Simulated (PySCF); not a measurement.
Compound: C4H5F.
Atom-mapped SMILES: `[F:1][C@H:2]1[CH:3]=[CH:4][CH2:5]1` (hydrogens: H6 on C2; H7 on C3; H8 on C4; H9, H10 on C5)

Method used: PBE0-D3(BJ)/def2-SVP geometry optimisation, gas phase (PySCF).

(1) Give the optimised bond lengths and angles.

Answers

(1) 
```csv
bond,length (pm)
F1–C2,136.9
C2–C3,150.5
C3=C4,134.2
C4–C5,151.1
C2–C5,155.3
C2–H6,110.5
C3–H7,109.2
C4–H8,109.4
C5–H9,110.3
C5–H10,110.1
```

A selection of angles:
```csv
angle,degrees
F1–C2–C3,117.1
F1–C2–C5,115.8
F1–C2–H6,107.8
C3–C2–C5,87.0
C3–C2–H6,114.5
C5–C2–H6,113.7
C2–C3–C4,92.9
C2–C3–H7,132.5
C4–C3–H7,134.5
C3–C4–C5,94.9
C3–C4–H8,133.2
C5–C4–H8,131.8
C4–C5–H9,117.7
C4–C5–H10,114.9
C2–C5–C4,84.8
C2–C5–H9,117.0
C2–C5–H10,111.5
H9–C5–H10,109.3
```

Dihedral angles: F1–C2–C3–C4 122° (anticlinal); C2–C3–C4–C5 -5° (synperiplanar); C3–C4–C5–C2 5° (synperiplanar); F1–C2–C5–C4 -123° (anticlinal).

The 4-membered ring C2–C3–C4–C5 has internal angles of 84.8° to 94.9°; it is almost planar, 0.03 Å rms from its mean plane, widest ring torsion 5°. The 4 C–C bonds span 1.342 Å (C3=C4, drawn double) to 1.553 Å (C2–C5, drawn single), a spread of 0.211 Å.

No PBE0-D3(BJ)/def2-SVP frequencies stand behind this structure, so it isn't proved a minimum.

The PBE0-D3(BJ)/def2-SVP geometry optimisation behind this (10 atoms in its input) needed 15 s on one thread (processor not recorded).
